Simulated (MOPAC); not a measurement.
# MgNH2F (SMILES [NH2][Mg][F]) at MNDOD

What is the adiabatic ionisation energy of MgNH2F at MNDOD? 

Program for the calculation: MOPAC 23.2.5.

6 further runs of the same task are left out: 6 set aside as unsound or not needed.

**1. Starting point**

MgNH2F: 5 atoms, total charge 0, spin state singlet. SMILES: `[NH2][Mg][F]`. All atoms were displaced at random from a relaxed shape. The run starts from this shape.

Bond lengths: N1–Mg2 1.898 Å, Mg2–F3 1.742 Å, N1–H4 0.996 Å, N1–H5 0.995 Å. Angles: N1–Mg2–F3 178.2°, Mg2–N1–H4 125.7°, Mg2–N1–H5 124.7°, H4–N1–H5 109.7°.

**2. A geometry optimisation at MNDOD**

Contents of calc.mop:

```
DISP EF PRECISE BONDS CYCLES=300 GNORM=0.02 MNDOD AUX(PRECISION=6) THREADS=1

[NH2][Mg][F]
N     -0.552254 1     0.618622 1    -0.224219 1
Mg     0.672464 1    -0.746583 1     0.265117 1
F      1.799330 1    -2.014314 1     0.662586 1
H     -0.542624 1     1.555917 1     0.113625 1
H     -1.309873 1     0.498803 1    -0.857953 1
```

The run is started by

```bash
$ mopac calc.mop
```

calc.out, cut to the lines that bear on the results:

```text
MOPAC v23.2.5
MNDOD CALCULATION RESULTS
[...]
 *  GNORM      - EXIT WHEN GRADIENT NORM DROPS BELOW 0.020
[...]
           Empirical Formula: H2 N Mg F  =     5 atoms
      MOLECULAR POINT GROUP   :   C2v
[...]
 CYCLE:     1 TIME:   0.000 TIME LEFT:  2.00D  GRAD.:    54.142 HEAT: -81.58134
[...]
 CYCLE:    23 TIME:   0.000 TIME LEFT:  2.00D  GRAD.:     0.004 HEAT: -83.14012
[...]
     SCF FIELD WAS ACHIEVED
[...]
                              SUM =        -83.14012 KCAL/MOL = FINAL HEAT OF FORMATION
          TOTAL ENERGY            =       -741.24215 EV
          ELECTRONIC ENERGY       =      -1234.44339 EV
          CORE-CORE REPULSION     =        493.20124 EV
          COSMO AREA              =         85.70 SQUARE ANGSTROMS
          COSMO VOLUME            =         64.88 CUBIC ANGSTROMS
          GRADIENT NORM           =          0.00360          =       0.00161 PER ATOM
          IONIZATION POTENTIAL    =         10.028737 EV
          HOMO LUMO ENERGIES (EV) =        -10.029  0.780
          NO. OF FILLED LEVELS    =          8
          MOLECULAR WEIGHT        =         59.3259         POINT GROUP:  C2v
[...]
                             CARTESIAN COORDINATES
   1    N       -0.522005129     0.582282081    -0.207801796
   2   Mg        0.651244504    -0.727704522     0.238269738
   3    F        1.788518741    -1.997490310     0.670588206
   4    H       -0.522115663     1.520770489     0.126748847
   5    H       -1.292005083     0.503672165    -0.835182663
           Empirical Formula: H2 N Mg F  =     5 atoms
      MOLECULAR POINT GROUP   :   C2v
[...]
              NET ATOMIC CHARGES AND DIPOLE CONTRIBUTIONS
  ATOM NO.   TYPE          CHARGE      No. of ELECS.   s-Pop       p-Pop
    1          N          -0.706023        5.7060     1.54491     4.16111
    2         Mg           1.028376        0.9716     0.41092     0.56070
    3          F          -0.569339        7.5693     1.84849     5.72085
    4          H           0.123493        0.8765     0.87651
    5          H           0.123492        0.8765     0.87651
 DIPOLE           X         Y         Z       TOTAL
 POINT-CHG.    -0.980     1.094    -0.372     1.515
 HYBRID        -0.419     0.467    -0.159     0.647
 SUM           -1.399     1.562    -0.532     2.163
[...]
 * JOB ENDED NORMALLY *
[...]
```

It took 0.1 s on 1 thread of Intel Xeon Platinum 8488C (Sapphire Rapids), shared host.

The path in brief:

```csv
step,energy from the first frame kept (eV),largest force (eV/Å)
0,0.0000,1.6845
1,-0.0415,0.7950
2,-0.0517,0.6648
3,-0.0637,0.3613
4,-0.0660,0.1774
5,-0.0663,0.2350
6,-0.0674,0.0316
7,-0.0675,0.0205
8,-0.0675,0.0159
9,-0.0675,0.0142
10,-0.0675,0.0086
11,-0.0675,0.0105
12,-0.0675,0.0080
13,-0.0676,0.0071
14,-0.0676,0.0062
15,-0.0676,0.0050
16,-0.0676,0.0040
17,-0.0676,0.0029
18,-0.0676,0.0026
19,-0.0676,0.0016
20,-0.0676,0.0011
21,-0.0676,0.0008
22,-0.0676,0.0001
```

After the run. Bond lengths: N1–Mg2 1.814 Å, Mg2–F3 1.759 Å, N1–H4 0.996 Å, N1–H5 0.996 Å. Angles: N1–Mg2–F3 180.0°, Mg2–N1–H4 126.7°, Mg2–N1–H5 126.7°, H4–N1–H5 106.6°.

**3. The doublet cation: a geometry optimisation at MNDOD**

Contents of fh2mgn.mop:

```
MNDOD GNORM=0.05 CYCLES=300 CHARGE=1 DISP UHF AUX(PRECISION=9) THREADS=1
job FH2MgN

N -0.522005 1 0.582282 1 -0.207802 1
Mg 0.651245 1 -0.727705 1 0.238270 1
F 1.788519 1 -1.997490 1 0.670588 1
H -0.522116 1 1.520770 1 0.126749 1
H -1.292005 1 0.503672 1 -0.835183 1
```

The run is started by

```bash
$ mopac fh2mgn.mop
```

fh2mgn.out, cut to the lines that bear on the results:

```text
MOPAC v23.2.5
MNDOD CALCULATION RESULTS
[...]
 *  GNORM      - EXIT WHEN GRADIENT NORM DROPS BELOW 0.050
[...]
           Empirical Formula: H2 N Mg F  =     5 atoms
      MOLECULAR POINT GROUP   :   C2v
[...]
 CYCLE:     1 TIME:   0.000 TIME LEFT:  2.00D  GRAD.:   133.196 HEAT:  130.9694
[...]
 CYCLE:    48 TIME:   0.000 TIME LEFT:  2.00D  GRAD.:     0.042 HEAT:  119.8142
[...]
     SCF FIELD WAS ACHIEVED
[...]
                              SUM =        119.81424 KCAL/MOL = FINAL HEAT OF FORMATION
          TOTAL ENERGY            =       -732.44138 EV
          ELECTRONIC ENERGY       =      -1207.09044 EV
          CORE-CORE REPULSION     =        474.64906 EV
          COSMO AREA              =         88.52 SQUARE ANGSTROMS
          COSMO VOLUME            =         67.17 CUBIC ANGSTROMS
          GRADIENT NORM           =          0.04181          =       0.01870 PER ATOM
          IONIZATION POTENTIAL    =         18.574528 EV
          ALPHA SOMO LUMO (EV)    =        -18.577 -6.262
          BETA  SOMO LUMO (EV)    =        -18.575 -7.578
          NO. OF ALPHA ELECTRONS  =          8
          NO. OF BETA  ELECTRONS  =          7
          MOLECULAR WEIGHT        =         59.3259         POINT GROUP:  C2v
[...]
                             CARTESIAN COORDINATES
   1    N       -0.621128377     0.697967639    -0.246466574
   2   Mg        0.717719461    -0.823628676     0.259581662
   3    F        1.842643782    -2.044357567     0.696329545
   4    H       -0.602620378     1.644835592     0.094405769
   5    H       -1.403403933     0.622874878    -0.875117409
           Empirical Formula: H2 N Mg F  =     5 atoms
      MOLECULAR POINT GROUP   :   C2v
[...]
              NET ATOMIC CHARGES AND DIPOLE CONTRIBUTIONS
  ATOM NO.   TYPE          CHARGE      No. of ELECS.   s-Pop       p-Pop
    1          N          -0.137469        5.1375     1.63471     3.50276
    2         Mg           1.238926        0.7611     0.33094     0.43013
    3          F          -0.489895        7.4899     1.84045     5.64944
    4          H           0.194285        0.8057     0.80572
    5          H           0.194153        0.8058     0.80585
 DIPOLE           X         Y         Z       TOTAL
 POINT-CHG.    -4.904     5.353    -1.898     7.503
 HYBRID        -0.791     0.868    -0.305     1.213
 SUM           -5.695     6.221    -2.203     8.716
[...]
 * JOB ENDED NORMALLY *
[...]
```

It took 0.16 s on 1 thread of Intel Xeon Platinum 8488C (Sapphire Rapids), shared host.

Steps, from the record of the run:

```csv
step,energy from the first frame kept (eV),largest force (eV/Å)
0,0.0000,4.8169
2,-0.3721,1.2174
4,-0.4506,0.7284
6,-0.4818,0.1815
8,-0.4832,0.0441
10,-0.4833,0.0099
12,-0.4833,0.0164
14,-0.4834,0.0136
16,-0.4835,0.0235
18,-0.4834,0.0872
20,-0.4836,0.0601
22,-0.4837,0.0066
24,-0.4837,0.0035
26,-0.4837,0.0064
28,-0.4837,0.0214
30,-0.4837,0.0056
32,-0.4837,0.0036
34,-0.4837,0.0037
36,-0.4837,0.0042
38,-0.4837,0.0030
40,-0.4837,0.0041
42,-0.4837,0.0049
44,-0.4837,0.0016
46,-0.4837,0.0018
47,-0.4837,0.0011
```

After the run. Bond lengths: N1–Mg2 2.089 Å, Mg2–F3 1.717 Å, N1–H4 1.007 Å, N1–H5 1.006 Å. Angles: N1–Mg2–F3 178.5°, Mg2–N1–H4 126.3°, Mg2–N1–H5 126.5°, H4–N1–H5 107.2°.

**4. Outcome**

Level: MNDOD.

| quantity | value |
| --- | --- |
| run 1, MNDOD: total energy at the end | -27.24015 Eh |
| run 1, MNDOD: dipole moment | 2.16 D |
| run 1, MNDOD: HOMO energy | -10.03 eV |
| run 1, MNDOD: LUMO energy | 0.78 eV |
| run 1, MNDOD: HOMO–LUMO gap | 10.81 eV |
| run 1, MNDOD: heat of formation | -83.1 kcal/mol |
| doublet cation: total energy at the end | -26.91672 Eh |
| doublet cation: HOMO energy (over α and β) | -18.57 eV |
| doublet cation: LUMO energy (over α and β) | -7.58 eV |
| doublet cation: heat of formation | 119.8 kcal/mol |
| doublet cation: ⟨S²⟩ | 0.756 |
| adiabatic ionisation energy (to the doublet cation, no zero-point term) | 8.801 eV |

In words: The adiabatic ionisation energy (to the doublet cation, no zero-point term) is 8.80 eV (849 kJ/mol). The optimisation (run 1, MNDOD) took 22 steps and changed the energy by -0.068 eV. The optimisation (doublet cation) took 47 steps and changed the energy by -0.484 eV.
